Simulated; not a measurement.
C₆. Total charge 0; singlet. Geometry relaxed at PBE0-D4/def2-SVP.

```xyz
6

C    -0.2764    1.2679   -0.7017
C     0.8151    0.6965   -0.2113
C     0.2048   -0.9392    0.5198
C    -1.1004   -0.9403    0.2852
C     1.3768   -0.3276    0.4165
C    -1.0199    0.2426   -0.3085
```

The structure comes from a short search, and lower isomers may exist.

Q: Estimate the harmonic wavenumbers at RKS PBE0-D4/def2-SVP (unscaled). Is this a minimum?

A: 463, 552, 552, 633, 647, 647, 1254, 1261, 1261, 1499, 1827, 1827 cm⁻¹. Yes, no mode is imaginary beyond noise. Zero-point energy 74.3 kJ/mol. Hardware: 2 threads of Arm Neoverse V1 on a shared host. Wall time 43 s.
